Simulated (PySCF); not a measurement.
**S₂H₄: singlet, from a ethylene-like start**

Program: PySCF 2.14.0. Level of theory: PBE0, basis S def2-TZVP, H def2-TZVP, no relativity, density fitting. These are calculated values, not measurements.

## 1. The system as given

6 atoms, charge 0, spin multiplicity 1.

Bond lengths: S1–S2 2.060 Å, S1–H3 1.351 Å, S1–H4 1.351 Å, S2–H5 1.351 Å, S2–H6 1.351 Å. Angles: S2–S1–H3 120.0°, S2–S1–H4 120.0°, H3–S1–H4 118.4°, S1–S2–H5 120.0°, S1–S2–H6 120.0°, H5–S2–H6 118.4°.

Z-matrix (Å, degrees; charge 0 multiplicity 1):
```
S
S  1 2.0600
H  1 1.3513 2 119.97
H  1 1.3513 2 119.97 3 165.28
H  2 1.3513 1 119.97 3 14.72
H  2 1.3513 1 119.97 3 180.00
```

## 2. First SCF at the start

The steps below are one call of a driver around PySCF. For each, scf.py gives the equivalent set-up of the SCF; relaxations use the driver's own optimiser. After this first run the driver tries any further starts and a stability analysis.

Input file scf.py:

```python
from pyscf import gto, scf, dft
mol = gto.M(atom='''
S      1.030000     0.000000     0.000000
S     -1.030000     0.000000     0.000000
H      1.705000     1.161000     0.150000
H      1.705000    -1.161000     0.150000
H     -1.705000     1.161000    -0.150000
H     -1.705000    -1.161000    -0.150000''',
    basis={'S': 'def2-TZVP', 'H': 'def2-TZVP'},
    charge=0, spin=0)
mf = dft.RKS(mol, xc='PBE0')
mf.grids.atom_grid = (50, 194)
aux = {'S': 'def2-universal-JKFIT', 'H': 'def2-universal-JKFIT'}
mf = mf.density_fit(auxbasis=aux)
mf.conv_tol = 1e-08
mf.diis_space = 10
mf.max_cycle = 60
mf.init_guess = 'minao'
mf.verbose = 4
mf.kernel()
```

The run is started by

```bash
> OMP_NUM_THREADS=2 python axn.py task.json out
```

What wall time should one allow on 2 threads of Arm Neoverse N1, shared host?

About 8 s.
